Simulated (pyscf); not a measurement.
Thermochemistry of product channels of `[OH][BH][OH]` + `[CH4]` on the singlet surface, in eV, from ωB97M-D3(BJ)/def2-TZVP energies (ideal gas, 1 atm, RRHO with modes under 100 cm⁻¹ raised to 100, one conformer, R ln 2 for chiral ones without a mode under 150 cm⁻¹). PySCF, gas phase, ωB97X-D3(BJ)/def2-SVP geometries.

```json
[
 {"products": "`[OH2]` + `[CH3][BH][OH]`", "ΔE": "+1.48", "ΔH(298 K)": "+1.44", "ΔG(298 K)": "+1.39", "ΔG(900 K)": "+1.24"},
 {"products": "`[CH3][O][BH][OH]` + `[H][H]`", "ΔE": "___", "ΔH(298 K)": "+1.09", "ΔG(298 K)": "+1.14", "ΔG(900 K)": "+1.18"},
 {"products": "`[CH3][B]([OH])[OH]` + `[H][H]`", "ΔE": "+0.23", "ΔH(298 K)": "+0.08"}
]
```

The geometry of `[CH3][B]([OH])[OH]` keeps a small imaginary mode (19i cm⁻¹), so no free energy is given for its channel.

Question: One entry is withheld; supply it.

Answer: 
- `[CH3][O][BH][OH]` + `[H][H]`, ΔE: +1.25

These are energies of the channels, which say nothing of barriers.
